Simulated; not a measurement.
Pulling on the Na1–Na2 bond in Na2 (multiplicity 1 held). Energies count from the point at 3.056 Å.


U- levels take the lowest unrestricted solution at each point, which mixes spins at long bonds. Full CI gives the lowest state of the spin. Curves can end on different states.

Frozen-core correlation.

Run with Gaussian orbitals.

**Question.** Predict the energy at R = 12.222 Å from U-PBE/def2-TZVPP.

**Answer.** 75 kJ/mol

**Question.** What energy at R = 12.222 Å does FCI/def2-TZVPP give?

**Answer.** 67 kJ/mol

**Question.** What energy at R = 12.222 Å does U-HF/def2-TZVPP give?

**Answer.** 2 kJ/mol

Doubts at one or more of the structures used: a spin-contaminated determinant (U-HF/def2-TZVPP, U-PBE/def2-TZVPP); the program's own flag: above unrestricted (FCI/def2-TZVPP).
